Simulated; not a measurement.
Input (wB97X-V/def2-TZVPD):

Input:
```yaml
crystal:
  periodic: [false, false, false]
  atoms:
    - {symbol: O, position_ang: [0.10099332, 1.41619481, -0.12530546]}
    - {symbol: C, position_ang: [0.01300559, 0.17658011, 0.33465754]}
    - {symbol: H, position_ang: [0.00807600, 0.08873082, 1.47459969]}
    - {symbol: C, position_ang: [-1.30474202, -0.54356908, -0.09708198]}
    - {symbol: C, position_ang: [1.21402198, -0.72345292, -0.10005249]}
    - {symbol: H, position_ang: [-1.34154249, -0.59203777, -1.19230692]}
    - {symbol: H, position_ang: [1.24099077, -0.77647585, -1.19535263]}
    - {symbol: H, position_ang: [-2.15658108, 0.05414601, 0.23939424]}
    - {symbol: H, position_ang: [2.14294415, -0.25291535, 0.23432359]}
    - {symbol: H, position_ang: [-1.40344546, -1.56235804, 0.30983993]}
    - {symbol: H, position_ang: [1.16789825, -1.74599699, 0.30680741]}
basis:
  gaussian:
    orbitals: def2-TZVPD
hamiltonian:
  xc: {name: wB97X-V}
total_charge: -1
output: {forces: true}
```

Output:

```
Functional definition: wB97X-V
integrals: 0.14 GiB planned
1063 factors; their error is unknown
integrals: 0.18 GiB planned
445 factors; integrals over basis functions are off by at most 1.7e-5 eV
mean field: 1.53 GiB planned
mean field evaluation 1: about -5269.5987 eV, gradient 3.7e1 eV
mean field evaluation 2: about -5269.1127 eV, gradient 4.5e1 eV
mean field evaluation 4: about -5272.5093 eV, gradient 1.8e0 eV
mean field evaluation 8: about -5272.5268 eV, gradient 8.5e-2 eV
mean field evaluation 16: about -5272.4979 eV, gradient 1.4e-4 eV
mean field -5272.49785122 eV, -193.7607222049 hartree, gradient 4.3e-5 eV, S^2 0.000000; 0 other end points of the search recorded, 0 dependent functions left out
the calculation of the forces begins
reference -5272.49784859 eV, -193.7607221081 hartree; 17, 17 occupied and 197, 197 virtual orbitals, 1063 factors
Total energy: -5272.49784859 eV, -193.7607221081 hartree
Atom 0 at     0.100993     1.416195    -0.125305 Å, force     0.029896     0.420452    -0.111274 eV/Å
Atom 1 at     0.013006     0.176580     0.334658 Å, force    -0.048867    -0.687601     0.203310 eV/Å
Atom 2 at     0.008076     0.088731     1.474600 Å, force     0.006326     0.090255    -0.101925 eV/Å
Atom 3 at    -1.304742    -0.543569    -0.097082 Å, force     0.133622     0.065338     0.023290 eV/Å
Atom 4 at     1.214022    -0.723453    -0.100052 Å, force    -0.122926     0.083660     0.023592 eV/Å
Atom 5 at    -1.341542    -0.592038    -1.192307 Å, force     0.007374    -0.003066    -0.069748 eV/Å
Atom 6 at     1.240991    -0.776476    -1.195353 Å, force    -0.007898    -0.001976    -0.069730 eV/Å
Atom 7 at    -2.156581     0.054146     0.239394 Å, force    -0.058681     0.048305     0.025808 eV/Å
Atom 8 at     2.142944    -0.252915     0.234324 Å, force     0.065010     0.039471     0.025662 eV/Å
Atom 9 at    -1.403445    -1.562358     0.309840 Å, force     0.031187    -0.029784     0.025468 eV/Å
Atom 10 at     1.167898    -1.745997     0.306807 Å, force    -0.035043    -0.025054     0.025546 eV/Å
Dipole moment:    -0.065856    -0.923627     0.090900 e Å
```

It need not be the lowest isomer of its formula. Whether it binds its extra electron was not tested at this geometry.
